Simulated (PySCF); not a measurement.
**LiO (lithium oxide) at UCCSD(T)/def2-TZVPPD**

What is the vertical doublet–quartet gap of LiO (lithium oxide) at UCCSD(T)/def2-TZVPPD? 

The calculation is run with PySCF 2.14.0.

4 further runs of the same task are left out: 4 set aside as unsound or not needed.

## 1. The molecule

The species is LiO (2 atoms), meant as a doublet with charge 0. As SMILES, `[Li][O]`. Geometry: relaxed at PBE0-D4/def2-TZVP.

Bond lengths: Li1–O2 1.681 Å.

## 2. The energy at UCCSD(T)/def2-TZVPPD

input.py reads:

```python
from pyscf import gto, cc

mol = gto.M(
    atom='''
Li     0.000000     0.000000    -0.108546
O      0.000000     0.000000     3.067479
''',
    basis='def2-tzvppd',
    verbose=4,
    spin=1,
    unit='bohr',
    max_memory=1860,
)

mf = mol.UHF()
mf.conv_tol = 1e-10
mf.kernel()
if not mf.converged:
    mf = mf.newton().run(mf.mo_coeff, mf.mo_occ)

mycc = cc.CCSD(mf, frozen=1)
mycc.kernel()
e_t = mycc.ccsd_t()
e_final = mycc.e_tot + e_t
print('E = %.10f Eh' % e_final)
```

Started as:

```console
$ OMP_NUM_THREADS=1 python input.py
```

The program printed:

```text
PySCF version 2.14.0

[INPUT] num. atoms = 2
[INPUT] num. electrons = 11
[INPUT] charge = 0
[INPUT] spin (= nelec alpha-beta = 2S) = 1
[INPUT] symmetry False subgroup None
[INPUT] Mole.unit = bohr
[INPUT] Symbol           X                Y                Z      unit          X                Y                Z       unit  Magmom
[INPUT]  1 Li     0.000000000000   0.000000000000  -0.057440069537 AA    0.000000000000   0.000000000000  -0.108546000000 Bohr   0.0
[INPUT]  2 O      0.000000000000   0.000000000000   1.623239981776 AA    0.000000000000   0.000000000000   3.067479000000 Bohr   0.0

nuclear repulsion = 7.55661558079675
number of shells = 24
number of NR pGTOs = 83
number of NR cGTOs = 62
basis = def2-tzvppd
ecp = {}

******** <class 'pyscf.scf.uhf.UHF'> ********
method = UHF
initial guess = minao
damping factor = 0
level_shift factor = 0
DIIS = <class 'pyscf.scf.diis.CDIIS'>
diis_start_cycle = 1
diis_space = 8
diis_damp = 0
SCF conv_tol = 1e-10
SCF conv_tol_grad = None
SCF max_cycles = 50
direct_scf = True
direct_scf_tol = 1e-13
number electrons alpha = 6  beta = 5
Set gradient conv threshold to 1e-05
init E= -81.8036483678495
[... the frontier-level lines of each cycle are left out ...]


cycle= 1 E= -82.2767030346032  delta_E= -0.473  |g|= 0.285  |ddm|= 0.699
cycle= 2 E= -82.3037576558733  delta_E= -0.0271  |g|= 0.168  |ddm|= 0.235
cycle= 3 E= -82.3133126641936  delta_E= -0.00956  |g|= 0.0221  |ddm|= 0.075
cycle= 4 E= -82.3137984815041  delta_E= -0.000486  |g|= 0.00842  |ddm|= 0.023
cycle= 5 E= -82.3139353321862  delta_E= -0.000137  |g|= 0.00395  |ddm|= 0.0131
cycle= 6 E= -82.3139758199116  delta_E= -4.05e-05  |g|= 0.00153  |ddm|= 0.00865
cycle= 7 E= -82.3139823120505  delta_E= -6.49e-06  |g|= 0.000576  |ddm|= 0.00359
cycle= 8 E= -82.3139832954146  delta_E= -9.83e-07  |g|= 9.54e-05  |ddm|= 0.00166
cycle= 9 E= -82.3139833105344  delta_E= -1.51e-08  |g|= 2.38e-05  |ddm|= 0.000198
cycle= 10 E= -82.3139833115692  delta_E= -1.03e-09  |g|= 7.57e-06  |ddm|= 6.53e-05
cycle= 11 E= -82.3139833116651  delta_E= -9.59e-11  |g|= 2.84e-06  |ddm|= 1.62e-05
Extra cycle  E= -82.3139833116738  delta_E= -8.7e-12  |g|= 1.53e-06  |ddm|= 3.38e-06
converged SCF energy = -82.3139833116738  <S^2> = 0.75926271  2S+1 = 2.0092414

******** <class 'pyscf.cc.uccsd.UCCSD'> ********
CC2 = 0
CCSD nocc = (np.int64(5), np.int64(4)), nmo = (61, 61)
frozen orbitals 1
max_cycle = 50
direct = 0
conv_tol = 1e-07
conv_tol_normt = 1e-06
diis_space = 6
diis_start_cycle = 0
diis_start_energy_diff = 1e+09
Init t2, MP2 energy = -0.237204173675259
Init E_corr(UCCSD) = -0.237204173677261
cycle = 1  E_corr(UCCSD) = -0.245706658052134  dE = -0.00850248437  norm(t1,t2) = 0.0563664
cycle = 2  E_corr(UCCSD) = -0.250576962023973  dE = -0.00487030397  norm(t1,t2) = 0.0181337
cycle = 3  E_corr(UCCSD) = -0.250857543580394  dE = -0.000280581556  norm(t1,t2) = 0.0130268
cycle = 4  E_corr(UCCSD) = -0.251954956326478  dE = -0.00109741275  norm(t1,t2) = 0.00654617
cycle = 5  E_corr(UCCSD) = -0.25196710266261  dE = -1.21463361e-05  norm(t1,t2) = 0.00240586
cycle = 6  E_corr(UCCSD) = -0.251892892331318  dE = 7.42103313e-05  norm(t1,t2) = 0.00137414
cycle = 7  E_corr(UCCSD) = -0.251902209157133  dE = -9.31682582e-06  norm(t1,t2) = 0.000557666
cycle = 8  E_corr(UCCSD) = -0.251912975910951  dE = -1.07667538e-05  norm(t1,t2) = 0.000301525
cycle = 9  E_corr(UCCSD) = -0.251928909744509  dE = -1.59338336e-05  norm(t1,t2) = 0.000163694
cycle = 10  E_corr(UCCSD) = -0.251927661951903  dE = 1.24779261e-06  norm(t1,t2) = 5.98264e-05
cycle = 11  E_corr(UCCSD) = -0.251927156858612  dE = 5.05093291e-07  norm(t1,t2) = 3.18323e-05
cycle = 12  E_corr(UCCSD) = -0.251926538887518  dE = 6.17971094e-07  norm(t1,t2) = 1.69891e-05
cycle = 13  E_corr(UCCSD) = -0.251926494609609  dE = 4.42779087e-08  norm(t1,t2) = 8.55574e-06
cycle = 14  E_corr(UCCSD) = -0.251926481852735  dE = 1.27568747e-08  norm(t1,t2) = 4.55226e-06
cycle = 15  E_corr(UCCSD) = -0.251926502571477  dE = -2.07187419e-08  norm(t1,t2) = 2.49365e-06
cycle = 16  E_corr(UCCSD) = -0.251926530390094  dE = -2.78186173e-08  norm(t1,t2) = 1.39684e-06
cycle = 17  E_corr(UCCSD) = -0.251926546040299  dE = -1.56502055e-08  norm(t1,t2) = 7.84412e-07
UCCSD converged
E(UCCSD) = -82.56590985771413  E_corr = -0.2519265460402993
UCCSD(T) correction = -0.00670905550096754
E = -82.5726189132 Eh
```

Run time: 14 s. Hardware: 1 thread of Arm Neoverse V2, shared host; peak memory 0.75 GiB.

## 3. The quartet, same level

run.py reads:

```python
from pyscf import gto, scf, cc

mol = gto.Mole()
mol.atom = '''
Li   0.000000   0.000000  -0.057440
O    0.000000   0.000000   1.623240
'''
mol.charge = 0
mol.spin = 3
mol.max_memory = 1860
mol.verbose = 3
mol.basis = 'def2-tzvppd'
mol.build()

myscf = scf.UHF(mol)
myscf.conv_tol = 1e-10
myscf.kernel()
if not myscf.converged:
    myscf = myscf.newton().run(myscf.mo_coeff, myscf.mo_occ)

mycc = cc.CCSD(myscf, frozen=1)
mycc.kernel()
e_t = mycc.ccsd_t()
e_tot = mycc.e_tot + e_t
print(f'total energy: {e_tot:.8f} hartree')
```

Started as:

```console
$ OMP_NUM_THREADS=1 python run.py
```

The program printed:

```text
WARN: HOMO -0.0547856431893408 >= LUMO -0.452412041860358

converged SCF energy = -82.2293525835521  <S^2> = 3.7577713  2S+1 = 4.0038837
E(UCCSD) = -82.42604635871261  E_corr = -0.1966937751605073
UCCSD(T) correction = -0.00322555431184949
total energy: -82.42927191 hartree
```

It took 13 s on 1 thread of Arm Neoverse V2, shared host; peak memory 0.73 GiB.

## 4. What came out

Level: UCCSD(T)/def2-TZVPPD, 1 core orbital frozen.

```
                                                           quantity         value
                                              doublet: total energy  -82.57262 Eh
                      doublet: dipole moment (Hartree–Fock density)        6.82 D
doublet: HOMO energy (Hartree–Fock orbitals) (highest over α and β)      -9.55 eV
 doublet: LUMO energy (Hartree–Fock orbitals) (lowest over α and β)      -0.18 eV
                doublet: correlation energy (1 core orbital frozen)    -258.6 mEh
                                            doublet: (T) correction     -6.71 mEh
                         doublet: ⟨S²⟩ of the reference determinant         0.759
                                             doublet: T1 diagnostic         0.015
                                              quartet: total energy  -82.42927 Eh
                      quartet: dipole moment (Hartree–Fock density)        3.59 D
quartet: HOMO energy (Hartree–Fock orbitals) (highest over α and β)      -4.77 eV
 quartet: LUMO energy (Hartree–Fock orbitals) (lowest over α and β)      -0.53 eV
                quartet: correlation energy (1 core orbital frozen)    -199.9 mEh
                                            quartet: (T) correction     -3.23 mEh
                         quartet: ⟨S²⟩ of the reference determinant         3.758
                                             quartet: T1 diagnostic         0.011
                   vertical energy of the quartet above the doublet      3.901 eV
```

In words: At this shape the quartet lies 3.90 eV (90 kcal/mol) above the doublet. The triples (doublet) make up 2.6 % of the correlation energy. The triples (quartet) make up 1.6 % of the correlation energy.
